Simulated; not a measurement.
C4H5⁺. Charge 1, multiplicity 1. Geometry PBE-D4/def2-SVP.

```xyz
9

C     0.571    0.675   -0.096
C    -0.701   -0.511   -0.197
C     0.253   -0.353    0.963
C     0.096    0.000   -1.222
H     0.708    1.767    0.035
H     0.017    0.177   -2.304
H    -1.806   -0.578   -0.163
H    -0.140   -0.014    1.939
H     1.001   -1.162    1.045
```

B3LYP takes the VWN-RPA correlation. Another isomer (singlet) lies 0.44 eV lower at PBE0-D4/def2-TZVP; other spin states weren't run for this one.

(1) Estimate the orbital energies around the gap (eV) with PBE-D4/def2-TZVP, r2SCAN-D4/def2-TZVP, B3LYP-D4/def2-TZVP, PBE0-D4/def2-TZVP, r2SCAN0-D4/def2-TZVP.

## Answers

(1) 
| orbital | PBE-D4/def2-TZVP | r2SCAN-D4/def2-TZVP | B3LYP-D4/def2-TZVP | PBE0-D4/def2-TZVP | r2SCAN0-D4/def2-TZVP |
| --- | --- | --- | --- | --- | --- |
| HOMO−9 | -30.10 | -31.26 | -32.20 | -32.88 | -33.61 |
| HOMO−8 | -23.51 | -24.39 | -25.34 | -25.85 | -26.40 |
| HOMO−7 | -22.07 | -22.86 | -23.78 | -24.25 | -24.74 |
| HOMO−6 | -19.67 | -20.28 | -21.20 | -21.57 | -21.96 |
| HOMO−5 | -19.49 | -20.02 | -20.97 | -21.31 | -21.65 |
| HOMO−4 | -16.99 | -17.37 | -18.21 | -18.51 | -18.76 |
| HOMO−3 | -16.32 | -16.67 | -17.60 | -17.84 | -18.06 |
| HOMO−2 | -16.27 | -16.61 | -17.53 | -17.80 | -18.01 |
| HOMO−1 | -14.89 | -15.17 | -16.06 | -16.29 | -16.46 |
| HOMO | -14.06 | -14.25 | -15.00 | -15.23 | -15.35 |
| LUMO | -8.54 | -8.26 | -7.65 | -7.40 | -7.23 |
| LUMO+1 | -8.45 | -8.11 | -7.51 | -7.24 | -7.03 |
| LUMO+2 | -4.23 | -3.43 | -3.66 | -3.30 | -2.71 |
| LUMO+3 | -4.13 | -3.42 | -3.49 | -3.15 | -2.65 |
| LUMO+4 | -3.55 | -2.62 | -3.05 | -2.66 | -2.01 |
| LUMO+5 | -3.22 | -2.18 | -2.70 | -2.31 | -1.53 |

Wall times with 9 atoms in the input: PBE-D4/def2-TZVP single point, 0.9 s; B3LYP-D4/def2-TZVP single point, 1 s; PBE0-D4/def2-TZVP single point, 1.1 s; r2SCAN-D4/def2-TZVP single point, 1.4 s; r2SCAN0-D4/def2-TZVP single point, 1.6 s. They ran on 4 threads of Arm Neoverse V2. Launch command: `dft run in.yaml --threads 4 --pin off --events-out ev --progress --plain --max-ram 3916MiB`. Each time covers all that its run computed. The hosts were shared with other jobs. The program was a development build.
